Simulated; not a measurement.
Job for the program: U-PBE/cc-pV(T+d)Z on CH6Si (SMILES C[SiH3]), a point of a bond scan (R = 6.004 Å). Files ending in .json are basis or fitting sets from the Basis Set Exchange.

Input:
```yaml
crystal:
  periodic: [false, false, false]
  atoms:
    - {symbol: C, position_ang: [-1.23648686, -0.11630014, 0.01880170]}
    - {symbol: Si, position_ang: [4.74007596, 0.44583692, -0.07207638]}
    - {symbol: H, position_ang: [-1.68363263, 0.59555750, 0.71505463]}
    - {symbol: H, position_ang: [-1.52801724, -1.12125862, 0.32947400]}
    - {symbol: H, position_ang: [-1.65959714, 0.06752666, -0.97045772]}
    - {symbol: H, position_ang: [5.12973695, 1.81325394, -0.49489895]}
    - {symbol: H, position_ang: [5.34158321, -0.52392545, -1.01980730]}
    - {symbol: H, position_ang: [5.30886261, 0.19490681, 1.27475686]}
basis:
  gaussian:
    orbitals: cc-pV_T+d_Z.json
hamiltonian:
  xc: {name: PBE}
magnetization: {spin_polarized: true, initial_magnetization: 0}
```

Program output:

```
WARN dft: RAYON_NUM_THREADS=2 ignored (pool sized by the plan → 2); use --threads N
Functional definition: PBE
integrals: 0.04 GiB planned
822 factors; their error is unknown
mean field: 0.44 GiB planned
mean field evaluation 1: about -8982.7863 eV, gradient 5.2e1 eV
mean field evaluation 2: about -8531.6254 eV, gradient 9.2e1 eV
mean field evaluation 4: about -8989.2998 eV, gradient 2.8e1 eV
mean field evaluation 8: about -8992.9001 eV, gradient 1.9e1 eV
mean field evaluation 16: about -9001.9404 eV, gradient 1.7e-1 eV
mean field evaluation 32: about -8531.6084 eV, gradient 9.3e1 eV
mean field -9003.01170936 eV, -330.8545778585 hartree, gradient 1.4e-5 eV, S^2 1.004479; 3 other end points of the search recorded, 0 dependent functions left out
reference -9003.01175793 eV, -330.8545796435 hartree; 13, 13 occupied and 140, 140 virtual orbitals, 822 factors
Total energy: -9003.01175793 eV, -330.8545796435 hartree
```

The calculation finished and met its thresholds. Its determinant has ⟨S²⟩ = 1.00, a mixture of spin states.

Cost: very roughly 4 core-seconds.
